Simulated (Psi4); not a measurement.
**BH4P (SMILES BP): PBE0/6-31G**

Wanted: energy and gradient of BH4P. The job is set up through a Python script.

The calculation is run with Psi4 1.11.

**1. The system as given**

BH4P has 6 atoms, charge 0, and is taken as a singlet. As SMILES, `BP`. The shape comes from GFN2-xTB, which is rough for such elements, and wasn't checked as a minimum.

Bond lengths: B1–P2 1.841 Å, B1–H3 1.169 Å, B1–H4 1.169 Å, P2–H5 1.378 Å, P2–H6 1.378 Å. Angles: B1–P2–H5 103.7°, B1–P2–H6 103.7°, P2–B1–H3 119.5°, P2–B1–H4 119.5°, H5–P2–H6 96.8°, H3–B1–H4 120.3°.

**2. Energy and gradient at PBE0/6-31G**

bh4p.xyz

```xyz
6
BH4P
B      0.002660    -0.867960     0.118880
P      0.378740     0.928770     0.259630
H     -0.777460    -1.351190     0.842930
H      0.659230    -1.540870    -0.575930
H      0.599110     1.319050    -1.043720
H     -0.862270     1.512200     0.398210
```

bh4p.py

```python
import psi4

psi4.set_memory(1600000000)
psi4.set_num_threads(1)
psi4.core.set_output_file('run.log', False)

with open('bh4p.xyz') as f:
    atoms = ''.join(f.readlines()[2:])
geom = psi4.geometry('0 1\n' + atoms + 'symmetry c1\nno_reorient\nno_com')

options = {'basis': '6-31G', 'puream': True, 'e_convergence': 1e-09, 'd_convergence': 1e-08, 'scf_type': 'pk', 'dft_radial_points': 99, 'dft_spherical_points': 590}
psi4.set_options(options)

e, wfn = psi4.gradient("pbe0", return_wfn=True)
print('gradient / Eh bohr^-1')
print(e.np.round(6))
print(f'energy = {wfn.energy():.10f} Eh')
```

Run with:

```bash
$ python bh4p.py
```

run.log:

```text
gradient() will perform analytic gradient computation.

   => Loading Basis Set <=

    Name: 6-31G
    Role: ORBITAL
    Keyword: BASIS

         ---------------------------------------------------------
                                   SCF
                              RKS Reference
                        1 Threads,   1525 MiB Core
         ---------------------------------------------------------

  ==> Geometry <==

    Molecular point group: c1
    Full point group: C1

    Geometry (in Angstrom), charge = 0, multiplicity = 1:

       Center              X                  Y                   Z               Mass
    ------------   -----------------  -----------------  -----------------  -----------------
         B            0.002660000000    -0.867960000000     0.118880000000    11.009305360000
         P            0.378740000000     0.928770000000     0.259630000000    30.973761998420
         H           -0.777460000000    -1.351190000000     0.842930000000     1.007825032230
         H            0.659230000000    -1.540870000000    -0.575930000000     1.007825032230
         H            0.599110000000     1.319050000000    -1.043720000000     1.007825032230
         H           -0.862270000000     1.512200000000     0.398210000000     1.007825032230

  Running in c1 symmetry.

[... 79 lines left out ...]
    Weights Tolerance      =       1.00E-15
[... 50 lines left out ...]
   @RKS iter   1:  -368.28725642216716   -3.15592e-01   8.36760e-03 ADIIS/DIIS
[... 2 lines left out ...]
   @RKS iter   4:  -368.33990679789451   -2.18988e-04   2.97633e-04 ADIIS/DIIS
[... 2 lines left out ...]
   @RKS iter   7:  -368.33997211947985   -4.52110e-09   1.03375e-07 DIIS
[... 2 lines left out ...]
  Energy and wave function converged.
[... 35 lines left out ...]
    Nuclear Repulsion Energy =             46.9148282349824228
[... 2 lines left out ...]
    DFT Exchange-Correlation Energy =     -21.6402191698347401
[... 2 lines left out ...]
    Total Energy =                       -368.3399721194915628
[... 16 lines left out ...]
 Dipole Z            :         -8.0946760            7.7674169           -0.3272592
[... 51 lines left out ...]
    Version 7.1.2

   => Composite Functional: PBE0 <=

    PBE0 Hyb-GGA Exchange-Correlation Functional

    Deriv               =              1
    GGA                 =           TRUE
    Meta                =          FALSE

    Exchange Hybrid     =           TRUE
    MP2 Hybrid          =          FALSE

   => Exchange Functionals <=

    0.7500   Perdew, Burke & Ernzerhof

   => Exact (HF) Exchange <=

    0.2500               HF

   => Correlation Functionals <=

    1.0000   Perdew, Burke & Ernzerhof

   => LibXC Density Thresholds  <==

    XC_HYB_GGA_XC_PBEH:  1.00E-15

   => Molecular Quadrature <=

    Radial Scheme          =       TREUTLER
    Pruning Scheme         =           NONE
    Nuclear Scheme         =       TREUTLER

    Blocking Scheme        =         OCTREE
    BS radius alpha        =              1
    Pruning alpha          =              1
    Radial Points          =             99
    Spherical Points       =            590
    Total Points           =         333463
    Total Blocks           =           2430
    Max Points             =            256
    Max Functions          =             30
    Weights Tolerance      =       1.00E-15

  -Total Gradient:
     Atom            X                  Y                   Z
    ------   -----------------  -----------------  -----------------
       1       -0.001372263604     0.006266752530    -0.002155338612
       2       -0.011703492471     0.001235969442    -0.012028118993
       3        0.008834632281     0.005456613467    -0.007361617935
       4       -0.006575645197     0.007451529505     0.007837375637
       5       -0.010926628654    -0.008054428058     0.022983181467
       6        0.021744090514    -0.012356677731    -0.009274754068

	total time  =          1 seconds =       0.02 minutes
```

The script printed:

```text
gradient / Eh bohr^-1
[[-0.001372  0.006267 -0.002155]
 [-0.011703  0.001236 -0.012028]
 [ 0.008835  0.005457 -0.007362]
 [-0.006576  0.007452  0.007837]
 [-0.010927 -0.008054  0.022983]
 [ 0.021744 -0.012357 -0.009275]]
energy = -368.3399721195 Eh
```

Run time: 5.1 s. Hardware: 1 thread of INTEL XEON PLATINUM 8581C at 2.30GHz (Emerald Rapids), shared host; peak memory 0.5 GiB.

**3. What came out**

Level: PBE0/6-31G.

```
                quantity          value
            total energy  -368.33997 Eh
           dipole moment         1.19 D
             HOMO energy       -7.50 eV
             LUMO energy       -1.45 eV
           HOMO–LUMO gap        6.05 eV
largest force on an atom     1.373 eV/Å
```

What this shows: The largest force is 1.37 eV/Å: the shape isn't a stationary point for this species at this level.
